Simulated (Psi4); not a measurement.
# UHF/3-21G run of [NH3]+ (SMILES [NH3+])

What is the energy change on altering one bond length of [NH3]+ at UHF/3-21G? 

Program for the calculation: Psi4 1.11.

1 further run of the same task is left out (set aside as unsound or not needed).

## 1. The structure to begin with

[NH3]+ has 4 atoms, charge +1, and is taken as a doublet. SMILES: `[NH3+]`. Geometry: relaxed at GFN2-xTB.

Bond lengths: N1–H2 1.028 Å, N1–H3 1.028 Å, N1–H4 1.028 Å. Angles: H2–N1–H3 120.0°, H2–N1–H4 120.0°, H3–N1–H4 120.0°.

## 2. Energy and gradient at UHF/3-21G

File h3n.in:

```
memory 1600 mb

molecule m {
  1 2
  N
  H 1 1.027738
  H 1 1.027718 2 120.02048
  H 1 1.027679 3 120.00147 2 -179.77124
  units angstrom
  symmetry c1
  no_reorient
  no_com
}

set reference uhf
set puream true
set e_convergence 1e-09
set d_convergence 1e-08
set scf_type pk
set maxiter 200

e, wfn = gradient('scf/3-21G', return_wfn=True)
oeprop(wfn, 'MAYER_INDICES', 'WIBERG_LOWDIN_INDICES', 'MULLIKEN_CHARGES', title='SCF')
```

On the command line:

```console
$ psi4 h3n.in h3n.out -n 1
```

h3n.out (excerpt; [...] marks lines left out):

```text
[...]
  Running in c1 symmetry.
[...]
  Nuclear repulsion =   11.704921003285135
[...]
  Multiplicity = 2
[...]
  Nalpha       = 5
  Nbeta        = 4
[...]
    Number of basis functions: 15
[...]
   @UHF iter   1:   -55.54843293687943   -1.97717e-01   1.37320e-02 ADIIS/DIIS
[...]
   @UHF iter  10:   -55.57610208747305   -1.77636e-13   3.38000e-09 DIIS
[...]
   @S^2 Observed:                7.601162447E-01
[...]
    Orbital Energies [Eh]
    ---------------------
    Alpha Occupied:
       1A    -15.942652     2A     -1.585106     3A     -1.061263
       4A     -1.061189     5A     -0.921967
    Alpha Virtual:
       6A     -0.060747     7A      0.040892     8A      0.040919
       9A      0.801823    10A      0.871741    11A      0.872034
      12A      0.897480    13A      1.155713    14A      1.155770
      15A      2.065707
    Beta Occupied:
[...]
  @UHF Final Energy:   -55.57610208747305
   => Energetics <=
    Nuclear Repulsion Energy =             11.7049210032851345
    One-Electron Energy =                 -94.5769954277522515
    Two-Electron Energy =                  27.2959723369940619
    Total Energy =                        -55.5761020874730534
  UHF NO Occupations:
  HONO-2 :    3  A 1.9987212
  HONO-1 :    4  A 1.9974944
[...]
 Multipole Moments:
 ------------------------------------------------------------------------------------
     Multipole            Electronic (a.u.)      Nuclear  (a.u.)        Total (a.u.)
 ------------------------------------------------------------------------------------
 L = 1.  Multiply by 2.5417464519 to convert [e a0] to [Debye]
 Dipole X            :         -0.0006097            0.0027402            0.0021305
 Dipole Y            :          0.0001097           -0.0002647           -0.0001550
 Dipole Z            :         -0.0000047            0.0000529            0.0000482
 Magnitude           :                                                    0.0021367
[...]
  -Total Gradient:
     Atom            X                  Y                   Z
    ------   -----------------  -----------------  -----------------
       1       -0.000214420666     0.000038925544    -0.000035605895
       2        0.000063701115    -0.000046358117     0.006835929618
       3        0.000063615855     0.005897779446    -0.003431996018
       4        0.000087103696    -0.005890346872    -0.003368327705
[...]
  Mulliken Charges: (a.u.)
   Center  Symbol    Alpha    Beta     Spin     Total
       1     N     4.34976  3.13162  1.21814 -0.48138
       2     H     0.21674  0.28946 -0.07271  0.49380
       3     H     0.21673  0.28945 -0.07271  0.49382
       4     H     0.21676  0.28947 -0.07271  0.49377
   Total alpha =  5.00000, Total beta =  4.00000, Total charge =  1.00000
  Mayer Bond Indices:
  Total Bond Index:
  Irrep: 1 Size: 4 x 4
[...]
```

It took 0.98 s on 1 thread of Intel Xeon 6975P-C (Granite Rapids), shared host; peak memory 0.18 GiB.

## 3. The distorted shape, same level

File job.dat:

```
memory 1.6 GB

molecule system {
  1 2
  N     -0.145212    -0.144798     0.230332
  H      0.365348    -0.382728     1.089962
  H     -1.140812    -0.383498     0.140852
  H      0.484620     0.479080    -0.769160
  symmetry c1
  no_reorient
  no_com
}

set reference uhf
set puream true
set e_convergence 1e-09
set d_convergence 1e-08
set scf_type pk
set maxiter 200

e, wfn = gradient('hf/3-21G', return_wfn=True)
oeprop(wfn, 'WIBERG_LOWDIN_INDICES', 'QUADRUPOLE', 'DIPOLE')
```

On the command line:

```console
$ psi4 -n 1 job.dat job.out
```

job.out (excerpt; [...] marks lines left out):

```text
[...]
  Running in c1 symmetry.
[...]
  Nuclear repulsion =   10.794064616452232
[...]
  Multiplicity = 2
[...]
  Nalpha       = 5
  Nbeta        = 4
[...]
    Number of basis functions: 15
[...]
   @UHF iter   1:   -55.50650896364898   -3.60570e-01   1.27327e-02 DIIS/ADIIS
[...]
   @UHF iter  12:   -55.53225855178194   -1.56319e-13   3.86131e-09 DIIS
[...]
   @S^2 Observed:                7.754943744E-01
[...]
  @UHF Final Energy:   -55.53225855178194
   => Energetics <=
    Nuclear Repulsion Energy =             10.7940646164522320
    One-Electron Energy =                 -93.0549477990176399
    Two-Electron Energy =                  26.7286246307834716
    Total Energy =                        -55.5322585517819363
  UHF NO Occupations:
  HONO-2 :    3  A 1.9979431
  HONO-1 :    4  A 1.9907230
[...]
  -Total Gradient:
     Atom            X                  Y                   Z
    ------   -----------------  -----------------  -----------------
       1       -0.045930099134    -0.045668657397     0.072807805075
       2        0.001698616284    -0.002417930924     0.006668418249
       3       -0.006730827426    -0.002426918300     0.001366974690
       4        0.050962310275     0.050513506621    -0.080843198014
[...]
 Multipole Moments:
 ------------------------------------------------------------------------------------
     Multipole            Electronic (a.u.)      Nuclear  (a.u.)        Total (a.u.)
 ------------------------------------------------------------------------------------
 L = 1.  Multiply by 2.5417464519 to convert [e a0] to [Debye]
 Dipole X            :          2.3455277           -2.4704919           -0.1249641
 Dipole Y            :          2.3351774           -2.4580272           -0.1228498
 Dipole Z            :         -3.7208561            3.9192504            0.1983943
 Magnitude           :                                                    0.2647044
 L = 2.  Multiply by 1.3450342976 to convert [e a0^2] to [Debye ang]
 Quadrupole XX       :         -8.7469486            6.4900296           -2.2569190
 Quadrupole XY       :         -1.5704298            2.4177066            0.8472769
[...]
```

Run time: 1 s. Hardware: 1 thread of Intel Xeon 6975P-C (Granite Rapids), shared host; peak memory 0.18 GiB.

## 4. Results

At UHF/3-21G:

| quantity | value |
| --- | --- |
| first shape: total energy | -55.57610 Eh |
| first shape: HOMO energy (highest over α and β) | -25.09 eV |
| first shape: LUMO energy (lowest over α and β) | -6.07 eV |
| first shape: ⟨S²⟩ | 0.760 |
| first shape: largest force on an atom | 0.352 eV/Å |
| distorted shape: total energy | -55.53226 Eh |
| distorted shape: HOMO energy (highest over α and β) | -24.49 eV |
| distorted shape: LUMO energy (lowest over α and β) | -5.37 eV |
| distorted shape: ⟨S²⟩ | 0.775 |
| distorted shape: largest force on an atom | 5.558 eV/Å |
| energy change with the N1–H4 bond stretched from 1.028 to 1.336 Å | 1.193 eV |

With the N1–H4 bond stretched from 1.028 to 1.336 Å the energy rises by 1.19 eV (28 kcal/mol). The first shape isn't relaxed at this level, so the change isn't measured from a minimum. The largest force (first shape) is 0.35 eV/Å: the shape isn't a stationary point for this species at this level.
